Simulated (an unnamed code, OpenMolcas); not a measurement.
**A ladder of methods for [CF3]− (SMILES F[C-](F)F)**

[CF3]−: 4 atoms, total charge -1, spin state singlet. SMILES: `F[C-](F)F`. The coordinates come from a PBE0-D4/def2-TZVPD relaxation.

| atom | x (Å) | y (Å) | z (Å) |
| --- | --- | --- | --- |
| F | -1.2221 | 0.0388 | 0.3319 |
| C | -0.0667 | -0.1005 | -0.4815 |
| F | 0.6702 | -1.0344 | 0.2937 |
| F | 0.6187 | 1.0961 | -0.1442 |

Each level gives the energy change with the C2–F4 bond stretched from 1.420 to 1.775 Å (eV). The values are calculated.

| level | kind | program | value (eV) | less FCI/STO-3G | CPU time (all runs) |
| --- | --- | --- | --- | --- | --- |
| BLYP/STO-3G (restricted) | GGA | unnamed code | 0.28 | -0.61 | 1.7 s |
| r2SCAN/STO-3G (restricted) | meta-GGA | OpenMolcas | 0.55 | -0.34 | – |
| B3LYP/STO-3G (restricted) | global hybrid | OpenMolcas | 0.64 | -0.25 | – |
| BHLYP/STO-3G (restricted) | global hybrid | unnamed code | 1.12 | +0.23 | 1.6 s |
| r2SCAN0/STO-3G (restricted) | hybrid meta-GGA | unnamed code | 0.91 | +0.02 | 4.5 s |
| BCCD(T)/STO-3G (restricted) | coupled cluster or CI | unnamed code | 0.89 | 0.00 | 0.44 s |
| CCSD(T)/STO-3G (restricted) | coupled cluster or CI | unnamed code | 0.89 | 0.00 | 0.35 s |
| CCSD/STO-3G (restricted) | coupled cluster or CI | unnamed code | 0.93 | +0.04 | 0.35 s |
| FCI/STO-3G | exact in the basis | unnamed code | 0.89 | 0.00 | 1.7 s |

FCI/STO-3G is exact within its basis and frozen core, so for wave-function methods in that basis the difference is their error; functionals converge differently with the basis, so for them it is only a difference. Where it was recorded, the anion's HOMO is positive in r2SCAN/STO-3G, B3LYP/STO-3G: a fault of the level (basis or self-interaction), which says nothing on whether the real anion is bound. Sets without diffuse functions describe the anion poorly. The first shape isn't each level's own minimum. The values span 0.28 to 1.12 eV. All rows use very small basis sets, so none should be taken for the real molecule's value. In so small a basis fixed costs decide the times, and correlated methods can beat functionals. Times are those of the runs behind each value, whatever else they computed, on shared processors of several kinds: orders of magnitude only.

Hardware for the timed run behind this: one thread of Arm Neoverse V2. The host was shared with other jobs.
